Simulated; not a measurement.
# Mg₃Cu: from a trial structure to a relaxed crystal

All numbers below come from an electronic-structure code, DFT PBE, scalar-relativistic, plane waves, PAW. Cutoff 420 eV, Γ-centred k mesh, Gaussian smearing, no spin polarisation in the final step.

Mg₃Cu was placed on the BiF3 (D0_3) structure type (Fm-3m, No. 225), with Cu in place of Bi, Mg in place of F, at a guessed volume.

```yaml
crystal:
  lattice:
    - [0.00000, 3.44160, 3.44160]
    - [3.44160, 0.00000, 3.44160]
    - [3.44160, 3.44160, 0.00000]
  atoms:
    - { symbol: Mg, position: [0.50000, 0.50000, 0.50000] }
    - { symbol: Mg, position: [0.25000, 0.25000, 0.25000] }
    - { symbol: Mg, position: [0.75000, 0.75000, 0.75000] }
    - { symbol: Cu, position: [0.00000, 0.00000, 0.00000] }
```

Cell and atoms relax at zero pressure; the relaxation can't lower the symmetry of the start.

Formation energies are uncorrected and refer to the elements' standard structures at the same level.

**Question.** What does it relax into?

**Answer.** It keeps Fm-3m (No. 225). The result has the BiF3 (D0_3) structure. Conventional cell: a = 6.674 Å. Around Mg on Wyckoff site b (1 atom of the primitive cell) lie 8 Mg at 2.89 Å and 6 Cu at 3.34 Å; Mg on Wyckoff site c (2 atoms of the primitive cell) has 4 Cu at 2.89 Å, 4 Mg at 2.89 Å and 6 Mg at 3.34 Å; Cu is coordinated by 8 Mg at 2.89 Å and 6 Mg at 3.34 Å.

```
Mg Cu
1.0
     0.00000    3.33723    3.33723
     3.33723    0.00000    3.33723
     3.33723    3.33723    0.00000
Mg Cu
3 1
Direct
  0.50000 0.50000 0.50000
  0.25000 0.25000 0.25000
  0.75000 0.75000 0.75000
  0.00000 0.00000 0.00000
```

**Question.** What are its volume, energy, density and gap?

**Answer.** The volume per atom is 18.58 Å³. The density is 3.05 g/cm³ and the energy over the elements is 0.02 eV/atom. The gap on the 12×12×12 mesh is 0 eV (a metal).

The final run used a 12×12×12 mesh on its 4-atom cell and 0.10 eV smearing. The k mesh leaves about 4 meV/atom of noise in metals. A structure relaxed within its symmetry needn't be a true minimum.

Cost: 3 runs of about 1.1 core-minutes in all, on Arm Neoverse V1 (shared hosts).